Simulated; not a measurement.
C3H8OS, SMILES `COCCS` at its PBE0-D4/def2-TZVP geometry, where that method's forces vanish. The species carries charge 0 and has multiplicity 1.

```tsv
atom	x (Å)	y (Å)	z (Å)
C1	0.955	1.118	-1.575
O2	-0.099	0.331	-1.093
C3	0.029	0.044	0.274
C4	-1.150	-0.802	0.692
S5	-1.135	-1.197	2.455
H6	1.923	0.612	-1.456
H7	1.005	2.086	-1.057
H8	0.777	1.294	-2.636
H9	0.970	-0.496	0.467
H10	0.057	0.969	0.869
H11	-1.200	-1.715	0.099
H12	-2.078	-0.251	0.526
H13	-0.054	-1.993	2.434
```

Task: For each bond, give half the difference of the two atoms' forces along it (eV/Å; positive pushes the atoms apart) under PBE-D4, r2SCAN-D4, B3LYP-D4, ωB97M-V in def2-TZVPP. (Estimate.)

Result: the program gave:
```csv
bond,length (Å),PBE-D4,r2SCAN-D4,B3LYP-D4,ωB97M-V
C1–O2,1.401,0.27,0.27,0.24,0.24
C1–H6,1.099,0.09,-0.05,-0.07,-0.10
C1–H7,1.099,0.09,-0.05,-0.07,-0.10
C1–H8,1.090,0.08,-0.07,-0.13,-0.11
O2–C3,1.403,0.30,0.25,0.23,0.18
C3–C4,1.511,-0.04,0.05,0.06,0.12
C3–H9,1.102,0.09,-0.06,-0.11,-0.12
C3–H10,1.100,0.09,-0.07,-0.11,-0.12
C4–S5,1.806,0.17,0.17,0.27,0.11
C4–H11,1.091,0.09,-0.06,-0.12,-0.12
C4–H12,1.092,0.12,-0.06,-0.12,-0.11
S5–H13,1.343,0.26,0.01,-0.02,-0.11
```

B3LYP here is the variant with VWN-RPA as its local correlation; programs differ in this.

Wall times of runs on this molecule (13 atoms): PBE-D4/def2-TZVPP single point, 2.8 s; PBE0-D4/def2-TZVPP single point, 3.4 s; B3LYP-D4/def2-TZVPP single point, 5.5 s; r2SCAN-D4/def2-TZVPP single point, 5.5 s; wB97M-V/def2-TZVPP single point, 13 s; PBE0-D4/def2-TZVP relaxation, 20 s. They ran on 4 threads of Arm Neoverse V1. The hosts were shared with other jobs. The program was a development build.
